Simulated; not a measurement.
Breaking the B1–H2 bond in BH (multiplicity 1 held). Energies count from the point at 1.233 Å.


Restricted levels (R-, RO-) in cc, def2 and unpolarised 6-31G sets keep to the state of the molecule at rest. U- levels take the lowest unrestricted solution at each point, which mixes spins at long bonds. Active spaces are followed from rest. Full CI gives the lowest state of the spin. Levels need not reach the same state.

Frozen-core correlation.

Run with an electronic-structure code. Each number belongs to the level named beside it.

Energies in kcal/mol.

```json
[
 {"R (Å)": "0.986", "U-HF/cc-pVDZ": "22.3", "R-CCSD(T)/cc-pVDZ": "25.5", "R-CCSDT(Q)/cc-pVDZ": "25.5", "CASSCF(4,5)/cc-pVDZ": "26.7", "FCI/cc-pVDZ": "25.5"},
 {"R (Å)": "1.110", "U-HF/cc-pVDZ": "4.1", "R-CCSD(T)/cc-pVDZ": "5.8", "R-CCSDT(Q)/cc-pVDZ": "5.8", "CASSCF(4,5)/cc-pVDZ": "6.4", "FCI/cc-pVDZ": "5.8"},
 {"R (Å)": "1.233", "U-HF/cc-pVDZ": "0.0", "R-CCSD(T)/cc-pVDZ": "0.0", "R-CCSDT(Q)/cc-pVDZ": "0.0", "CASSCF(4,5)/cc-pVDZ": "0.0", "FCI/cc-pVDZ": "0.0"},
 {"R (Å)": "1.356", "U-HF/cc-pVDZ": "3.5", "R-CCSD(T)/cc-pVDZ": "1.7", "R-CCSDT(Q)/cc-pVDZ": "1.7", "CASSCF(4,5)/cc-pVDZ": "1.1", "FCI/cc-pVDZ": "1.7"},
 {"R (Å)": "1.480", "U-HF/cc-pVDZ": "11.1", "R-CCSD(T)/cc-pVDZ": "7.4", "R-CCSDT(Q)/cc-pVDZ": "7.3", "CASSCF(4,5)/cc-pVDZ": "6.1", "FCI/cc-pVDZ": "7.3"},
 {"R (Å)": "1.665", "U-HF/cc-pVDZ": "25.6", "R-CCSD(T)/cc-pVDZ": "18.9", "R-CCSDT(Q)/cc-pVDZ": "18.8", "CASSCF(4,5)/cc-pVDZ": "16.7", "FCI/cc-pVDZ": "18.8"},
 {"R (Å)": "1.850", "U-HF/cc-pVDZ": "41.1", "R-CCSD(T)/cc-pVDZ": "31.0", "R-CCSDT(Q)/cc-pVDZ": "30.9", "CASSCF(4,5)/cc-pVDZ": "28.0", "FCI/cc-pVDZ": "30.9"},
 {"R (Å)": "2.158", "U-HF/cc-pVDZ": "55.6", "R-CCSD(T)/cc-pVDZ": "48.8", "R-CCSDT(Q)/cc-pVDZ": "48.6", "CASSCF(4,5)/cc-pVDZ": "44.7", "FCI/cc-pVDZ": "48.6"},
 {"R (Å)": "2.466", "U-HF/cc-pVDZ": "60.8", "R-CCSD(T)/cc-pVDZ": "61.7", "R-CCSDT(Q)/cc-pVDZ": "61.5", "CASSCF(4,5)/cc-pVDZ": "57.3", "FCI/cc-pVDZ": "61.6"},
 {"R (Å)": "2.836", "U-HF/cc-pVDZ": "63.0", "R-CCSD(T)/cc-pVDZ": "70.5", "R-CCSDT(Q)/cc-pVDZ": "71.0", "CASSCF(4,5)/cc-pVDZ": "66.7", "FCI/cc-pVDZ": "71.1"},
 {"R (Å)": "3.329", "U-HF/cc-pVDZ": "63.9", "R-CCSD(T)/cc-pVDZ": "73.5", "R-CCSDT(Q)/cc-pVDZ": "76.7", "CASSCF(4,5)/cc-pVDZ": "72.3", "FCI/cc-pVDZ": "76.6"},
 {"R (Å)": "3.946", "U-HF/cc-pVDZ": "64.1", "R-CCSD(T)/cc-pVDZ": "71.3", "R-CCSDT(Q)/cc-pVDZ": "78.9", "CASSCF(4,5)/cc-pVDZ": "74.3", "FCI/cc-pVDZ": "78.6"},
 {"R (Å)": "4.932", "U-HF/cc-pVDZ": "64.2", "R-CCSD(T)/cc-pVDZ": "67.9", "R-CCSDT(Q)/cc-pVDZ": "79.6", "CASSCF(4,5)/cc-pVDZ": "74.8", "FCI/cc-pVDZ": "79.1"}
]
```

Doubts at one or more of the structures used: a spin-contaminated determinant (U-HF/cc-pVDZ); a restricted determinant that unrestricted orbitals would lower (R-CCSD(T)/cc-pVDZ, R-CCSDT(Q)/cc-pVDZ); T1 above 0.05 (R-CCSD(T)/cc-pVDZ, R-CCSDT(Q)/cc-pVDZ); other coupled-cluster roots lie near (R-CCSD(T)/cc-pVDZ, R-CCSDT(Q)/cc-pVDZ).
